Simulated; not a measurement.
in.yaml

```yaml
crystal:
  periodic: [false, false, false]
  atoms:
    - {symbol: Li, position_ang: [0.000000, 0.000000, 0.000000]}
    - {symbol: Li, position_ang: [0.000000, 0.000000, 3.250800]}
basis:
  gaussian: {orbitals: "6-31G*"}
total_charge: -1
magnetization: {spin_polarized: false, initial_magnetization: 3}
hamiltonian: {xc: {name: r2SCAN}}
correlation: {method: ccsdt_q, electrons: outside_noble_gas}
accuracy: high
scf: {lower_state_search: full}
```

```sh
$ dft run in.yaml --threads 1 --pin off --events-out ev --progress --plain --max-ram 2393MiB
```

The program prints:

```
533 factors; integrals over basis functions are off by at most 2.5e-9 eV
mean field evaluation 1: about -405.0059 eV, gradient 6.5e0 eV
mean field evaluation 2: about -404.9876 eV, gradient 6.5e0 eV
mean field evaluation 4: about -406.5818 eV, gradient 3.0e0 eV
mean field evaluation 8: about -407.0015 eV, gradient 2.4e0 eV
mean field evaluation 16: about -407.1026 eV, gradient 6.4e-6 eV
mean field evaluation 32: about -407.1026 eV, gradient 3.7e-9 eV
mean field evaluation 64: about -405.2900 eV, gradient 3.7e0 eV
mean field evaluation 96: about -406.9558 eV, gradient 1.7e-1 eV
mean field evaluation 128: about -407.1018 eV, gradient 1.3e-1 eV
mean field evaluation 160: about -406.2362 eV, gradient 1.4e-1 eV
...
cycle   9  -0.36118721 eV  change    1.2e-5 eV  update   6.4e-6
cycle  10  -0.36119307 eV  change   -5.9e-6 eV  update   2.5e-6
cycle  11  -0.36119166 eV  change    1.4e-6 eV  update   6.9e-7
cycle  12  -0.36119177 eV  change   -1.0e-7 eV  update   1.5e-7
cycle  13  -0.36119177 eV  change   -3.6e-9 eV  update   4.9e-8
cycle  14  -0.36119173 eV  change    3.7e-8 eV  update   2.2e-8
cycle  15  -0.36119173 eV  change   -2.9e-9 eV  update   1.2e-8
cycle  16  -0.36119174 eV  change   -1.4e-9 eV  update   6.4e-9
cycle  17  -0.36119174 eV  change  -3.5e-11 eV  update   1.1e-9
cycle  18  -0.36119174 eV  change  -1.9e-10 eV  update  3.3e-10
perturbative correction 0.00000000 eV, 0.0000000000 hartree
Total energy: -404.30709166 eV, -14.8580115693 hartree
```

Ran on 1 thread of Arm Neoverse V1, shared host: 54 s wall, 0.21 GiB peak host memory.
